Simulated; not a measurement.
Enthalpy of formation (eV/atom) of solids drawn from the class of carbides, at two levels: PBE (plane waves, PAW), and PBE-D4 (PAW).

```json
[
 {"solid": "4H SiC", "PBE": "-0.204", "PBE-D4": "-0.287"},
 {"solid": "hexagonal WC", "PBE": "-0.145", "PBE-D4": "?"},
 {"solid": "rock-salt TaC", "PBE": "-0.596", "PBE-D4": "-0.653"},
 {"solid": "rock-salt TiC", "PBE": "-0.831", "PBE-D4": "-0.928"},
 {"solid": "rock-salt ZrC", "PBE": "-0.859", "PBE-D4": "?"},
 {"solid": "rock-salt NbC", "PBE": "-0.544", "PBE-D4": "-0.631"},
 {"solid": "antifluorite Be₂C", "PBE": "-0.233", "PBE-D4": "-0.266"},
 {"solid": "rock-salt HfC", "PBE": "-0.918", "PBE-D4": "-0.985"}
]
```

**Question.** Estimate the withheld PBE-D4 values from the other rows.

**Answer.** One way: carry over the typical difference. The differences PBE-D4 − PBE of the other rows, sorted from the most negative: -0.097, -0.087, -0.083, -0.067, -0.057, -0.033; median -0.0750. Hexagonal WC: -0.145 + (-0.0750) = -0.220 eV/atom; the run gives -0.192 eV/atom. Rock-salt ZrC: -0.859 + (-0.0750) = -0.934 eV/atom; the run gives -0.925 eV/atom. The differences spread from -0.097 to -0.033, so such an estimate is rough.

Of 8 rows, PBE-D4 is the larger in 0 and the smaller in 8.

Run without spin polarisation: hexagonal WC, rock-salt TaC, rock-salt NbC, 4H SiC (PBE-D4 alone), rock-salt HfC (PBE-D4 alone).

Spin–orbit coupling is left out, also for the solids with elements from indium on (hexagonal WC, rock-salt TaC, rock-salt HfC); its size isn't shown.

Formation is from the elements' reference phases, gases as molecules.

The solid named is at each level's own relaxed cell; a reference phase can be a single point on another level's cell. The program's density-functional and Hartree–Fock values are scalar-relativistic unless marked +SOC, with PAW data made under PBE.
